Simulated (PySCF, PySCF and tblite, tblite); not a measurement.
# C5H11N: a path driven as ring inversion, and NMR exchange

Aim: the barrier and rate of ring inversion in C5H11N (`C[C@H]1CCNC1`), and what it does to NMR lines.

Computed with tblite 0.8.0 (tight binding) and PySCF 2.14.0 (DFT, with response routines of our own); each step states its level. Atoms count from 0 throughout.

### Step 1. The molecule as given

17 atoms, charge 0, multiplicity 1; geometry from: force field or distance geometry start.

Bonds of the start (Å): C0–C1 1.53, C0–H6 1.09, C0–H7 1.10, C0–H8 1.09, C1–C2 1.51, C1–C5 1.53, C1–H9 1.10, C2–C3 1.52, C2–H10 1.09, C2–H11 1.10, C3–H12 1.09, C3–H13 1.10, C3–N4 1.48, C5–H15 1.09, C5–H16 1.10, N4–C5 1.46, N4–H14 1.03.

### Step 2. GFN2-xTB relaxation, start minimum

The job: settings as JSON, then the geometry in Å.

```
{"job": {"xc": "GFN2-xTB", "basis": "xTB", "kind": "relax"}, "charge": 0, "multiplicity": 1}
C      1.945900     0.480100     0.039800
C      0.423200     0.533500     0.195300
C     -0.326200     0.099700    -1.041000
C     -1.580500    -0.597200    -0.527000
N     -1.521400    -0.531300     0.955000
C     -0.096600    -0.428300     1.263100
H      2.436200     0.784100     0.965200
H      2.266200     1.169900    -0.748200
H      2.287300    -0.526900    -0.217300
H      0.128600     1.553300     0.471500
H      0.249000    -0.585300    -1.666500
H     -0.597500     0.970400    -1.655400
H     -2.503700    -0.142200    -0.884500
H     -1.578800    -1.654800    -0.836700
H     -1.978600     0.344500     1.243500
H      0.375200    -1.414900     1.208000
H      0.064900    -0.042600     2.282800
```

The run is started by

```console
> OMP_NUM_THREADS=1 python ens_run.py task.json out
```

The driver reads the study from task.json and runs its stages one after another.

The log of the run:

```text
step      E/eV     max force
  0    -523.42861    1.256
  1    -523.47135    0.305
  2    -523.47959    0.247
  3    -523.48742    0.161
  4    -523.49181    0.160
  5    -523.49579    0.152
  6    -523.49815    0.140
  7    -523.50019    0.097
  8    -523.50141    0.075
  9    -523.50209    0.062
 10    -523.50256    0.060
 11    -523.50310    0.053
 12    -523.50365    0.058
 13    -523.50402    0.039
 14    -523.50421    0.033
 15    -523.50433    0.026
 16    -523.50444    0.024
 17    -523.50454    0.023
 18    -523.50464    0.026
 19    -523.50476    0.030
 20    -523.50492    0.035
 21    -523.50512    0.036
 22    -523.50531    0.035
 23    -523.50550    0.039
 24    -523.50568    0.036
 25    -523.50590    0.040
 26    -523.50613    0.037
 27    -523.50635    0.036
 28    -523.50656    0.040
 29    -523.50682    0.040
 30    -523.50719    0.050
 31    -523.50769    0.056
 32    -523.50827    0.060
 33    -523.50895    0.069
 34    -523.50983    0.076
 35    -523.51106    0.081
 36    -523.51234    0.075
 37    -523.51334    0.071
 38    -523.51422    0.114
 39    -523.51504    0.088
 40    -523.51568    0.059
 41    -523.51646    0.055
 42    -523.51683    0.051
 43    -523.51751    0.064
 44    -523.51809    0.063
 45    -523.51859    0.049
 46    -523.51885    0.060
 47    -523.51919    0.050
 48    -523.51950    0.036
 49    -523.51981    0.038
 50    -523.52015    0.040
 51    -523.52052    0.034
 52    -523.52081    0.031
 53    -523.52102    0.031
 54    -523.52119    0.027
 55    -523.52135    0.023
 56    -523.52145    0.020
 57    -523.52151    0.018
 58    -523.52155    0.014
 59    -523.52160    0.011
 60    -523.52164    0.011
 61    -523.52167    0.012
 62    -523.52170    0.011
 63    -523.52172    0.012
 64    -523.52176    0.011
 65    -523.52179    0.013
 66    -523.52182    0.015
 67    -523.52185    0.017
 68    -523.52188    0.017
 69    -523.52191    0.017
 70    -523.52194    0.016
 71    -523.52198    0.013
 72    -523.52201    0.013
 73    -523.52204    0.010
 74    -523.52206    0.009
 75    -523.52207    0.011
 76    -523.52209    0.012
 77    -523.52211    0.014
 78    -523.52213    0.014
 79    -523.52214    0.010
 80    -523.52215    0.007
 81    -523.52216    0.007
 82    -523.52216    0.005
 83    -523.52217    0.005
 84    -523.52217    0.004
 85    -523.52217    0.004
 86    -523.52217    0.003
 87    -523.52218    0.002
```

Relaxing gained 0.094 eV and moved the atoms by 0.34 Å on average (rms).

### Step 3. Relaxed scan, ring torsion 3 driven

The job: settings as JSON, then the geometry in Å.

```
{"job": {"xc": "GFN2-xTB", "basis": "xTB", "coordinate": [["t", [3, 4, 5, 1], 1.0]], "kind": "drive"}, "charge": 0, "multiplicity": 1}
C      1.935014     0.282530    -0.014767
C      0.465412     0.611200     0.208028
C     -0.416535     0.319611    -1.023899
C     -1.437342    -0.722892    -0.522474
N     -1.536988    -0.543604     0.917368
C     -0.169700    -0.260387     1.320720
H      2.501305     0.443392     0.900423
H      2.354613     0.916006    -0.793561
H      2.051336    -0.757176    -0.313710
H      0.381134     1.667047     0.483631
H      0.168697    -0.064961    -1.857095
H     -0.928988     1.222618    -1.357692
H     -2.414033    -0.630583    -0.996179
H     -1.058049    -1.733690    -0.700089
H     -2.119852     0.266351     1.113850
H      0.359199    -1.216800     1.381802
H     -0.142220     0.213368     2.301316
```

The log of the run:

```text
point  coordinate     E/eV
  0     22.700     -523.50039
  1      7.800     -523.46292
  2     -7.400     -523.43731
  3    -22.500     -523.44155
  4    -37.200     -523.45211
```

The highest point is number 2, 1.5 kcal/mol above the first.

### Step 4. Nudged elastic band, leg 1

Changed since step 3:

```diff
@@ -1,2 +1,2 @@
-{"job": {"xc": "GFN2-xTB", "basis": "xTB", "coordinate": [["t", [3, 4, 5, 1], 1.0]], "kind": "drive"}, "charge": 0, "multiplicity": 1}
+{"job": {"xc": "GFN2-xTB", "basis": "xTB", "kind": "neb"}, "charge": 0, "multiplicity": 1}
 C      1.935014     0.282530    -0.014767
```

The log of the run:

```text
image   E - E0 / eV
  0       0.0000
  1       0.0224
  2       0.0623
  3       0.0846
  4       0.0735
  5       0.0608
  6       0.0561
```

The highest point is number 3, 2.0 kcal/mol above the first.

### Step 5. Saddle search, leg 1

The job: settings as JSON, then the geometry in Å.

```
{"job": {"xc": "GFN2-xTB", "basis": "xTB", "kind": "saddle"}, "charge": 0, "multiplicity": 1}
C      1.822222    -0.056443    -0.153420
C      0.530169     0.694028     0.149212
C     -0.478544     0.583186    -0.998200
C     -1.203605    -0.730488    -0.689527
N     -1.197205    -0.878255     0.763147
C     -0.230971     0.064769     1.328835
H      2.498300     0.000398     0.696912
H      2.322482     0.377383    -1.017213
H      1.613419    -1.102764    -0.357684
H      0.771490     1.738369     0.364416
H      0.001126     0.571602    -1.974705
H     -1.179904     1.419198    -0.964368
H     -2.218943    -0.752442    -1.089792
H     -0.654449    -1.574963    -1.122492
H     -2.119104    -0.721730     1.151921
H      0.449834    -0.476376     1.993221
H     -0.726318     0.844528     1.919736
```

The log of the run:

```text
step      E/eV     max force
  0    -523.43753   0.0470
  1    -523.43732   0.0816
  2    -523.43745   0.1106
  3    -523.43759   0.0066
  4    -523.43759   0.0037
  5    -523.43759   0.0022
lowest wavenumbers (cm-1): -97.1 176.0 221.3 357.3 373.6 623.0
```

Point group C1; 1 imaginary mode, 97i cm⁻¹, carried by N4, H14, C5. Steps downhill from it reached both ends.

### Step 6. Shieldings, start: PBE0/pcSseg-1

The job: settings as JSON, then the geometry in Å.

```
{"job": {"kind": "nmr", "xc": "PBE0", "basis": "pcSseg-1", "pop": false}, "charge": 0, "multiplicity": 1}
C      1.935014     0.282530    -0.014767
C      0.465412     0.611200     0.208028
C     -0.416535     0.319611    -1.023899
C     -1.437342    -0.722892    -0.522474
N     -1.536988    -0.543604     0.917368
C     -0.169700    -0.260387     1.320720
H      2.501305     0.443392     0.900423
H      2.354613     0.916006    -0.793561
H      2.051336    -0.757176    -0.313710
H      0.381134     1.667047     0.483631
H      0.168697    -0.064961    -1.857095
H     -0.928988     1.222618    -1.357692
H     -2.414033    -0.630583    -0.996179
H     -1.058049    -1.733690    -0.700089
H     -2.119852     0.266351     1.113850
H      0.359199    -1.216800     1.381802
H     -0.142220     0.213368     2.301316
```

The log of the run:

```text
coarse grid: 13312 points
cycle   1  E = -251.4815968344  dE =  6.258e-01  |g| = 3.972e-01  |ddm| = 3.505e+00
cycle   2  E = -251.4760246495  dE =  5.572e-03  |g| = 4.423e-01  |ddm| = 8.228e-01
cycle   3  E = -251.5240581108  dE = -4.803e-02  |g| = 4.610e-02  |ddm| = 4.438e-01
cycle   4  E = -251.5244197575  dE = -3.616e-04  |g| = 1.589e-02  |ddm| = 4.565e-02
cycle   5  E = -251.5244676469  dE = -4.789e-05  |g| = 6.167e-03  |ddm| = 1.842e-02
cycle   6  E = -251.5244758644  dE = -8.217e-06  |g| = 1.006e-03  |ddm| = 5.944e-03
final grid: 126128 points
cycle   7  E = -251.5601771366  dE = -3.884e-05  |g| = 8.966e-03  |ddm| = 3.028e-02
cycle   8  E = -251.5601680969  dE =  9.040e-06  |g| = 1.091e-02  |ddm| = 1.768e-02
cycle   9  E = -251.5601979000  dE = -2.980e-05  |g| = 5.212e-04  |ddm| = 9.813e-03
cycle  10  E = -251.5601979528  dE = -5.279e-08  |g| = 1.768e-04  |ddm| = 5.807e-04
cycle  11  E = -251.5601979597  dE = -6.965e-09  |g| = 4.238e-05  |ddm| = 1.530e-04
cycle  12  E = -251.5601979601  dE = -3.898e-10  |g| = 1.019e-05  |ddm| = 4.794e-05
converged SCF energy = -251.5601979601

GIAO shielding tensors (ppm)
atom      isotropic    diamagn.    paramagn.     s11        s22        s33       span
  0 C      165.169     246.186     -81.017    154.129    157.286    184.090     29.962
  1 C      149.298     248.703     -99.405    121.199    160.149    166.546     45.347
  2 C      148.457     249.163    -100.706    115.468    159.996    169.906     54.439
  3 C      134.601     246.253    -111.652     94.160    138.191    171.453     77.293
  4 N      197.152     320.487    -123.335    155.869    209.310    226.277     70.408
  5 C      125.367     246.381    -121.014     84.993    132.171    158.936     73.943
  6 H       30.669      29.343       1.327     25.754     28.298     37.956     12.202
  7 H       30.316      29.428       0.888     25.579     27.869     37.499     11.920
  8 H       31.032      30.412       0.619     27.124     29.633     36.338      9.214
  9 H       29.858      32.789      -2.930     26.281     27.464     35.831      9.550
 10 H       30.568      31.888      -1.319     26.104     29.344     36.258     10.153
 11 H       29.962      31.735      -1.773     25.079     28.169     36.637     11.558
 12 H       28.636      29.467      -0.831     23.764     26.890     35.255     11.490
 13 H       28.983      30.001      -1.018     23.637     27.637     35.677     12.040
 14 H       30.975      33.177      -2.202     23.212     29.082     40.630     17.418
 15 H       29.549      30.831      -1.282     23.886     29.777     34.984     11.099
 16 H       28.445      30.502      -2.057     24.132     27.423     33.780      9.648
```

Wall time 13 s (1 thread of Arm Neoverse V2, shared host); peak memory 0.74 GiB.

In short: HOMO -6.46 eV, LUMO 1.22 eV; dipole 1.35 D.

### Step 7. Shieldings, saddle of leg 1: PBE0/pcSseg-1

The job: settings as JSON, then the geometry in Å.

```
{"job": {"kind": "nmr", "xc": "PBE0", "basis": "pcSseg-1", "pop": false}, "charge": 0, "multiplicity": 1}
C      1.810134    -0.082591    -0.152033
C      0.536953     0.699781     0.151566
C     -0.479875     0.604184    -0.989246
C     -1.188452    -0.721906    -0.698791
N     -1.150470    -0.901708     0.751566
C     -0.239022     0.088333     1.327479
H      2.507802    -0.004562     0.678918
H      2.294434     0.309756    -1.043904
H      1.580364    -1.132354    -0.310047
H      0.800610     1.739488     0.362778
H     -0.012190     0.619161    -1.971520
H     -1.189095     1.432135    -0.927624
H     -2.209846    -0.742515    -1.084160
H     -0.639986    -1.551265    -1.161181
H     -2.072732    -0.820976     1.160251
H      0.431062    -0.409206     2.034962
H     -0.779693     0.874246     1.870986
```

The log of the run:

```text
coarse grid: 13312 points
cycle   1  E = -251.4773440217  dE =  6.343e-01  |g| = 4.074e-01  |ddm| = 3.476e+00
cycle   2  E = -251.4651130588  dE =  1.223e-02  |g| = 4.822e-01  |ddm| = 8.518e-01
cycle   3  E = -251.5213382525  dE = -5.623e-02  |g| = 4.859e-02  |ddm| = 4.765e-01
cycle   4  E = -251.5217378412  dE = -3.996e-04  |g| = 1.711e-02  |ddm| = 4.884e-02
cycle   5  E = -251.5217946411  dE = -5.680e-05  |g| = 6.159e-03  |ddm| = 1.820e-02
cycle   6  E = -251.5218026764  dE = -8.035e-06  |g| = 9.666e-04  |ddm| = 5.673e-03
final grid: 126128 points
cycle   7  E = -251.5581634466  dE = -5.097e-05  |g| = 9.369e-03  |ddm| = 3.543e-02
cycle   8  E = -251.5581521260  dE =  1.132e-05  |g| = 1.169e-02  |ddm| = 1.845e-02
cycle   9  E = -251.5581860785  dE = -3.395e-05  |g| = 6.027e-04  |ddm| = 1.048e-02
cycle  10  E = -251.5581861496  dE = -7.110e-08  |g| = 1.898e-04  |ddm| = 7.165e-04
cycle  11  E = -251.5581861568  dE = -7.196e-09  |g| = 6.240e-05  |ddm| = 1.757e-04
cycle  12  E = -251.5581861576  dE = -7.827e-10  |g| = 1.444e-05  |ddm| = 6.313e-05
converged SCF energy = -251.5581861576

GIAO shielding tensors (ppm)
atom      isotropic    diamagn.    paramagn.     s11        s22        s33       span
  0 C      164.861     247.191     -82.329    138.788    168.333    187.463     48.675
  1 C      149.311     247.446     -98.135    126.863    159.198    161.871     35.008
  2 C      149.591     248.180     -98.589    127.079    154.679    167.016     39.937
  3 C      137.695     244.009    -106.314    100.377    137.002    175.705     75.327
  4 N      229.739     318.774     -89.034    151.344    241.922    295.952    144.608
  5 C      129.652     244.587    -114.935     98.059    136.534    154.365     56.306
  6 H       30.661      29.598       1.063     26.030     28.011     37.941     11.911
  7 H       30.805      29.823       0.981     25.903     28.488     38.022     12.119
  8 H       30.423      30.291       0.132     25.648     29.927     35.695     10.047
  9 H       29.499      31.917      -2.418     25.082     27.364     36.051     10.969
 10 H       30.401      31.113      -0.712     26.405     28.244     36.553     10.148
 11 H       29.982      31.108      -1.126     25.111     27.609     37.227     12.116
 12 H       28.611      29.245      -0.634     24.035     26.914     34.883     10.848
 13 H       28.402      29.568      -1.166     23.792     26.385     35.030     11.238
 14 H       31.193      32.109      -0.916     20.781     30.050     42.748     21.967
 15 H       28.741      30.073      -1.332     24.365     27.392     34.467     10.102
 16 H       28.409      30.847      -2.438     23.178     27.172     34.878     11.700
```

Run time: 13 s. Hardware: 1 thread of Arm Neoverse V2, shared host; peak memory 0.75 GiB.

This run: HOMO -6.05 eV, LUMO 1.19 eV; dipole 1.33 D.

### Step 8. Shieldings, end: PBE0/pcSseg-1

The job: settings as JSON, then the geometry in Å.

```
{"job": {"kind": "nmr", "xc": "PBE0", "basis": "pcSseg-1", "pop": false}, "charge": 0, "multiplicity": 1}
C      1.926105     0.144651     0.029647
C      0.507036     0.678668     0.185949
C     -0.347849     0.390264    -1.067312
C     -1.501708    -0.484611    -0.564430
N     -0.944856    -1.110494     0.619381
C     -0.244689    -0.047335     1.314013
H      2.514927     0.356759     0.919693
H      2.415906     0.609075    -0.823809
H      1.898843    -0.931267    -0.122114
H      0.551508     1.751407     0.390311
H      0.243232    -0.154960    -1.801222
H     -0.714806     1.302992    -1.533628
H     -2.380421     0.144545    -0.337436
H     -1.800784    -1.246811    -1.286073
H     -1.652610    -1.552019     1.196608
H      0.429327    -0.469530     2.060935
H     -0.932392     0.653768     1.819030
```

The log of the run:

```text
coarse grid: 13312 points
cycle   1  E = -251.4801675222  dE =  6.450e-01  |g| = 4.088e-01  |ddm| = 3.507e+00
cycle   2  E = -251.4646799452  dE =  1.549e-02  |g| = 4.968e-01  |ddm| = 8.699e-01
cycle   3  E = -251.5246130181  dE = -5.993e-02  |g| = 4.826e-02  |ddm| = 4.962e-01
cycle   4  E = -251.5249869910  dE = -3.740e-04  |g| = 2.040e-02  |ddm| = 4.896e-02
cycle   5  E = -251.5250721192  dE = -8.513e-05  |g| = 5.433e-03  |ddm| = 1.867e-02
cycle   6  E = -251.5250781242  dE = -6.005e-06  |g| = 1.078e-03  |ddm| = 4.859e-03
final grid: 126128 points
cycle   7  E = -251.5606050730  dE = -3.969e-05  |g| = 9.158e-03  |ddm| = 2.942e-02
cycle   8  E = -251.5605934723  dE =  1.160e-05  |g| = 1.155e-02  |ddm| = 1.853e-02
cycle   9  E = -251.5606267832  dE = -3.331e-05  |g| = 6.224e-04  |ddm| = 1.041e-02
cycle  10  E = -251.5606268556  dE = -7.239e-08  |g| = 2.250e-04  |ddm| = 6.594e-04
cycle  11  E = -251.5606268659  dE = -1.034e-08  |g| = 5.204e-05  |ddm| = 1.836e-04
cycle  12  E = -251.5606268664  dE = -4.987e-10  |g| = 1.813e-05  |ddm| = 5.795e-05
converged SCF energy = -251.5606268664

GIAO shielding tensors (ppm)
atom      isotropic    diamagn.    paramagn.     s11        s22        s33       span
  0 C      161.222     246.434     -85.212    138.274    160.013    185.379     47.105
  1 C      152.553     246.263     -93.710    129.777    162.478    165.404     35.628
  2 C      151.644     247.134     -95.491    126.410    154.349    174.172     47.762
  3 C      134.821     245.504    -110.684    106.500    127.563    170.400     63.900
  4 N      210.744     318.511    -107.766    155.593    201.989    274.651    119.058
  5 C      128.756     246.458    -117.702    105.648    126.400    154.218     48.570
  6 H       30.686      29.368       1.318     25.889     27.963     38.207     12.318
  7 H       30.767      29.456       1.311     26.070     28.594     37.639     11.569
  8 H       30.420      30.017       0.403     26.204     29.739     35.317      9.113
  9 H       29.721      31.789      -2.067     25.909     27.240     36.016     10.107
 10 H       30.462      31.085      -0.622     25.500     29.623     36.265     10.764
 11 H       29.829      30.488      -0.659     25.550     27.576     36.362     10.812
 12 H       28.952      29.777      -0.824     23.142     27.573     36.142     13.000
 13 H       28.353      28.970      -0.617     24.168     25.824     35.066     10.898
 14 H       31.344      31.548      -0.204     22.001     29.330     42.702     20.701
 15 H       28.923      30.702      -1.779     25.128     27.151     34.492      9.364
 16 H       28.804      30.718      -1.913     23.358     27.544     35.511     12.154
```

Wall time 13 s (1 thread of Arm Neoverse V2, shared host); peak memory 0.75 GiB.

This run: HOMO -6.29 eV, LUMO 1.36 eV; dipole 1.00 D.

### Step 9. Kinetics and line shapes

The job: settings as JSON, then the geometry in Å.

```
{"job": {"smiles": "CC1CCNC1", "charge": 0, "mult": 1, "motion": "ring", "what": "5-membered ring", "atoms": [1, 2, 3, 4, 5], "ring": [1, 2, 3, 4, 5], "study": "path", "level": {"kind": "nmr", "xc": "PBE0", "basis": "pcSseg-1"}, "fields": [100, 360, 900], "first": 2, "seed": 979, "kind": "path"}, "charge": 0, "multiplicity": 1}
C      1.935014     0.282530    -0.014767
C      0.465412     0.611200     0.208028
C     -0.416535     0.319611    -1.023899
C     -1.437342    -0.722892    -0.522474
N     -1.536988    -0.543604     0.917368
C     -0.169700    -0.260387     1.320720
H      2.501305     0.443392     0.900423
H      2.354613     0.916006    -0.793561
H      2.051336    -0.757176    -0.313710
H      0.381134     1.667047     0.483631
H      0.168697    -0.064961    -1.857095
H     -0.928988     1.222618    -1.357692
H     -2.414033    -0.630583    -0.996179
H     -1.058049    -1.733690    -0.700089
H     -2.119852     0.266351     1.113850
H      0.359199    -1.216800     1.381802
H     -0.142220     0.213368     2.301316
```

The log of the run:

```text
stationary points (kcal/mol above the start)
  n  kind          group   xTB      DFT    lowest mode
  0  minimum      C1       0.00     0.00      48.1
  1  saddle       C1       1.95     1.15     -97.1
  2  minimum      C1       1.29    -0.26      21.2

GFN2-xTB energies: T/K, barrier G, reaction G (kcal/mol), k forward, k back (1/s)
 150.00     1.65     0.86   1.24e+10   2.21e+11
 200.00     1.72     0.82   5.47e+10   4.33e+11
 250.00     1.81     0.79   1.37e+11   6.69e+11
 298.15     1.90     0.75   2.54e+11   9.04e+11
 350.00     2.00     0.72   4.12e+11   1.16e+12
 400.00     2.10     0.68    5.9e+11    1.4e+12
 500.00     2.33     0.62   9.94e+11   1.85e+12

PBE0/pcSseg-1 + D3(BJ) energies: T/K, barrier G, reaction G (kcal/mol), k forward, k back (1/s)
 150.00     0.84    -0.70   1.86e+11    1.8e+10
 200.00     0.92    -0.73   4.15e+11    6.6e+10
 250.00     1.00    -0.77   6.95e+11   1.49e+11
 298.15     1.09    -0.80   9.88e+11   2.56e+11
 350.00     1.19    -0.84   1.31e+12   3.95e+11
 400.00     1.30    -0.87   1.63e+12   5.45e+11
 500.00     1.53    -0.93   2.24e+12   8.73e+11
```

Barriers by level (kcal/mol; entropies in cal/(mol K)). Zero-point and thermal terms come from xTB in every row. ΔG‡ leaves symmetry out; the rate counts one path; effective ΔG‡, where given, is the barrier that would give that rate by Eyring's equation alone:

```csv
level,ΔE‡,with zero-point,ΔH‡,ΔS‡,ΔG‡ (298 K),ΔE of reaction,k at 298 K (1/s),effective ΔG‡
GFN2-xTB,1.95,1.48,1.07,-2.8,1.90,1.29,2.5e+11,1.90
PBE0/pcSseg-1 + D3(BJ),1.14,0.67,0.26,-2.8,1.09,-0.26,9.9e+11,1.09
```

Sites that the driver pairs across this motion, and where their lines would merge (no couplings; faster rotations or exchange between molecules can average them sooner):

```csv
nucleus,sites: shielding (ppm),proton frequency (MHz),spread (Hz),coalescence (K),lines at 298 K
¹⁵N,N4: 197.2; N4 (end): 210.7,900,1240,below 40,–
¹³C,C0: 165.2; C0 (end): 161.2,900,893,below 40,–
¹³C,C5: 125.4; C5 (end): 128.8,900,767,below 40,–
¹³C,C1: 149.3; C1 (end): 152.6,900,737,below 40,–
¹³C,C2: 148.5; C2 (end): 151.6,900,721,below 40,–
¹H,H13: 28.98; H13 (end): 28.35,900,568,below 40,–
¹H,H15: 29.55; H15 (end): 28.92,900,563,below 40,–
¹H,H14: 30.98; H14 (end): 31.34,900,332,below 40,–
```

Rows that set an atom against itself at the end compare its shielding in the two forms.

### Step 10. Summary of results

| quantity | value |
| --- | --- |
| barrier (PBE0/pcSseg-1 + D3(BJ)) | ΔE‡ 1.1, ΔG‡(298 K) 1.1 kcal/mol |
| barrier (GFN2-xTB) | ΔE‡ 1.9 kcal/mol |
| rate at 298 K | 9.9e+11 s⁻¹ |
| end of the path | -0.3 kcal/mol from the start |

What this shows: The barrier is 1.1 kcal/mol at the DFT level (xTB: 1.9); with thermal terms and the count of paths the DFT value gives a rate of 9.9e+11 s⁻¹ at 298 K. An error of 1.4 kcal/mol changes that rate tenfold.
